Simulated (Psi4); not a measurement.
# C2H2FO− (SMILES C=C([O-])F): B3LYP/aug-pcseg-3 (density fitting, sweep point 4)

What is the vertical ionisation energy of C2H2FO− at B3LYP/aug-pcseg-3 (density fitting, sweep point 4)? 

The calculation is run with Psi4 1.11.

### Step 1. Starting point

C2H2FO− has 6 atoms, charge -1, and is taken as a singlet. SMILES: `C=C([O-])F`. The coordinates come from a GFN2-xTB relaxation.

Bond lengths: C1–C2 1.341 Å, C2–O3 1.223 Å, C2–F4 1.506 Å, C1–H5 1.075 Å, C1–H6 1.077 Å. Angles: C1–C2–O3 136.6°, C1–C2–F4 110.1°, O3–C2–F4 113.3°, C2–C1–H5 121.9°, C2–C1–H6 119.9°, H5–C1–H6 118.2°.

### Step 2. The energy at B3LYP/aug-pcseg-3 (density fitting, sweep point 4)

File job.in:

```
memory 1.6 GB

molecule system {
  -1 1
  C     -0.55293386     1.21660568    -0.31632126
  C      0.44504940    -0.93560340     0.57562947
  O      0.95693841    -1.81725513     2.65022751
  F      1.08203828    -2.68301425    -1.57763786
  H     -0.81250664     1.53424974    -2.30673199
  H     -1.11856669     2.68503626     0.97483412
  units bohr
  symmetry c1
}

set globals {
  basis aug-pcseg-3
  reference rks
  puream true
  scf_type df
  dft_radial_points 99
  dft_spherical_points 590
}

energy('b3lyp')
print_variables()
```

Started as:

```bash
$ psi4 job.in job.out -n 1
```

job.out:

```text
[...]
  Running in c1 symmetry.
[...]
  Nuclear repulsion =  108.874243543390861
[...]
  Multiplicity = 1
[...]
  Nalpha       = 16
  Nbeta        = 16
[...]
    Number of basis functions: 438
[...]
   @DF-RKS iter   1:  -252.19783059677530   -3.43731e-01   2.28111e-03 ADIIS/DIIS
[...]
   @DF-RKS iter  10:  -252.64270894894591   -4.77961e-07   5.25045e-07 DIIS
[...]
    Orbital Energies [Eh]
    ---------------------
    Doubly Occupied:
       1A    -24.437178     2A    -18.889921     3A    -10.078409
       4A     -9.941569     5A     -0.949176     6A     -0.810505
       7A     -0.530628     8A     -0.343324     9A     -0.276708
      10A     -0.251004    11A     -0.229105    12A     -0.200029
      13A     -0.165624    14A     -0.145404    15A     -0.080064
      16A     -0.006539
[...]
  @DF-RKS Final Energy:  -252.64270894894591
   => Energetics <=
    Nuclear Repulsion Energy =            108.8742435433908611
    One-Electron Energy =                -570.4294165411012045
    Two-Electron Energy =                 233.8786829110314329
    DFT Exchange-Correlation Energy =     -24.9662188622670200
    Empirical Dispersion Energy =           0.0000000000000000
    VV10 Nonlocal Energy =                  0.0000000000000000
    Total Energy =                       -252.6427089489459092
[...]
 Multipole Moments:
 ------------------------------------------------------------------------------------
     Multipole            Electronic (a.u.)      Nuclear  (a.u.)        Total (a.u.)
 ------------------------------------------------------------------------------------
 L = 1.  Multiply by 2.5417464519 to convert [e a0] to [Debye]
 Dipole X            :          1.7046801           -1.7606627           -0.0559826
 Dipole Y            :         -3.9412437            4.0160394            0.0747956
 Dipole Z            :         -0.4048510            0.0183335           -0.3865175
 Magnitude           :                                                    0.3976483
[...]
```

Wall time 3.2 min (1 thread of Intel Xeon Platinum 8488C (Sapphire Rapids), shared host); peak memory 1.4 GiB.

### Step 3. Doublet neutral C2H2FO

File c2h2fo.dat:

```
memory 1600 MB

molecule {
  0 2
  C     -0.55293386     1.21660568    -0.31632126
  C      0.44504940    -0.93560340     0.57562947
  O      0.95693841    -1.81725513     2.65022751
  F      1.08203828    -2.68301425    -1.57763786
  H     -0.81250664     1.53424974    -2.30673199
  H     -1.11856669     2.68503626     0.97483412
  units au
  symmetry c1
}

set globals {
  basis                aug-pcseg-3
  reference            uks
  puream               true
  scf_type             df
  dft_radial_points    99
  dft_spherical_points 590
  maxiter              150
}

energy_value, wavefunction = energy('b3lyp', return_wfn=True)
```

Started as:

```bash
$ psi4 c2h2fo.dat c2h2fo.out -n 1
```

c2h2fo.out:

```text
[...]
  Running in c1 symmetry.
[...]
  Nuclear repulsion =  108.874243543390861
[...]
  Multiplicity = 2
[...]
  Nalpha       = 16
  Nbeta        = 15
[...]
    Number of basis functions: 438
[...]
   @DF-UKS iter   1:  -252.34929638594255   -4.95197e-01   1.59227e-03 ADIIS/DIIS
[...]
   @DF-UKS iter  10:  -252.54708672558334   -3.17052e-07   2.88762e-07 DIIS
[...]
   @S^2 Observed:                7.641476375E-01
[...]
    Orbital Energies [Eh]
    ---------------------
    Alpha Occupied:
       1A    -24.668211     2A    -19.183848     3A    -10.349541
       4A    -10.260621     5A     -1.181178     6A     -1.087016
       7A     -0.831939     8A     -0.604651     9A     -0.543656
      10A     -0.517990    11A     -0.489735    12A     -0.463311
      13A     -0.398581    14A     -0.395531    15A     -0.341807
      16A     -0.318767
    Alpha Virtual:
      17A     -0.020283    18A     -0.014316    19A      0.006922
      20A      0.011020    21A      0.018737    22A      0.029488
      23A      0.035017    24A      0.039674    25A      0.043097
[...]
  @DF-UKS Final Energy:  -252.54708672558334
   => Energetics <=
    Nuclear Repulsion Energy =            108.8742435433908611
    One-Electron Energy =                -562.2720731906254059
    Two-Electron Energy =                 225.5789799405029896
    DFT Exchange-Correlation Energy =     -24.7282370188518179
    Empirical Dispersion Energy =           0.0000000000000000
    VV10 Nonlocal Energy =                  0.0000000000000000
    Total Energy =                       -252.5470867255833411
[...]
 Multipole Moments:
 ------------------------------------------------------------------------------------
     Multipole            Electronic (a.u.)      Nuclear  (a.u.)        Total (a.u.)
 ------------------------------------------------------------------------------------
 L = 1.  Multiply by 2.5417464519 to convert [e a0] to [Debye]
 Dipole X            :          1.1558957           -1.7606627           -0.6047670
 Dipole Y            :         -2.6793070            4.0160394            1.3367324
 Dipole Z            :         -0.3225607            0.0183335           -0.3042272
 Magnitude           :                                                    1.4983827
[...]
```

It took 5.3 min on 1 thread of Intel Xeon Platinum 8488C (Sapphire Rapids), shared host; peak memory 1.4 GiB.

### Step 4. What came out

Level: B3LYP/aug-pcseg-3 (density fitting, sweep point 4).

| quantity | value |
| --- | --- |
| singlet C2H2FO−: total energy | -252.64271 Eh |
| singlet C2H2FO−: HOMO energy | -0.18 eV |
| singlet C2H2FO−: LUMO energy | 2.57 eV |
| singlet C2H2FO−: HOMO–LUMO gap (to an unbound level, set by the basis) | 2.75 eV |
| doublet neutral C2H2FO: total energy | -252.54709 Eh |
| doublet neutral C2H2FO: dipole moment | 3.81 D |
| doublet neutral C2H2FO: HOMO energy (highest over α and β) | -8.67 eV |
| doublet neutral C2H2FO: LUMO energy (lowest over α and β) | -5.09 eV |
| doublet neutral C2H2FO: ⟨S²⟩ | 0.764 |
| vertical detachment energy (to the doublet neutral) | 2.602 eV |

**Reading.** The vertical ionisation energy comes to 2.60 eV (251 kJ/mol). The negative HOMO energy of the first species, 0.18 eV, lies 2.42 eV below that difference.
